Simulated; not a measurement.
## Structure relaxation of HfBe

Level of theory: DFT PBE, scalar-relativistic, plane waves, PAW. Cutoff 420 eV, Γ-centred k mesh, Gaussian smearing, no spin polarisation in the final step.

The start puts HfBe on the FeSi (B20) structure type (P2_13, No. 198), with Hf in place of Fe, Be in place of Si, at a guessed volume.

```
CELL_PARAMETERS angstrom
4.91960 0.00000 0.00000
0.00000 4.91960 0.00000
0.00000 0.00000 4.91960
ATOMIC_POSITIONS crystal
Hf 0.13400 0.13400 0.13400
Hf 0.36600 0.86600 0.63400
Hf 0.63400 0.36600 0.86600
Hf 0.86600 0.63400 0.36600
Be 0.84450 0.84450 0.84450
Be 0.65550 0.15550 0.34450
Be 0.34450 0.65550 0.15550
Be 0.15550 0.34450 0.65550
```

Cell and atoms relax at zero pressure; the relaxation can't lower the symmetry of the start. After a coarse first stage the cell is made exact in the group found at 0.06 Å.

Energies over the elements count from the elements' standard structures at the same level, with no empirical corrections.

**Question.** What does it relax into?

**Answer.** It keeps P2_13 (No. 198). The result has the FeSi (B20) structure. Conventional cell: a = 5.035 Å. Hf has 6 Be at 2.60–2.69 Å, 1 Be at 2.96 Å and 6 Hf at 3.16 Å; Be is coordinated by 6 Hf at 2.60–2.69 Å, 1 Hf at 2.96 Å and 6 Be at 3.14 Å.

```xyz
8
Lattice="5.0345 0.0000 0.0000 0.0000 5.0345 0.0000 0.0000 0.0000 5.0345" Properties=species:S:1:pos:R:3 pbc="T T T"
Hf    0.8787    0.8787    0.8787
Hf    1.6386    4.1559    3.3960
Hf    3.3960    1.6386    4.1559
Hf    4.1559    3.3960    1.6386
Be    4.2034    4.2034    4.2034
Be    3.3484    0.8311    1.6861
Be    1.6861    3.3484    0.8311
Be    0.8311    1.6861    3.3484
```

**Question.** What are its volume, energy, density and gap?

**Answer.** The volume per atom is 15.95 Å³ and the density is 9.76 g/cm³. The energy over the elements is 0.25 eV/atom. The gap on the 8×8×8 mesh is 0 eV (a metal).

The final run used a 8×8×8 mesh on its 8-atom cell and 0.10 eV smearing. The k mesh leaves about 4 meV/atom of noise in metals. Spin–orbit coupling is left out. Symmetry constrained the relaxation, so the result can be a saddle point.

Cost: 3 runs of about 5.3 core-minutes in all, on Intel Xeon Processor @ 2.70GHz (shared hosts).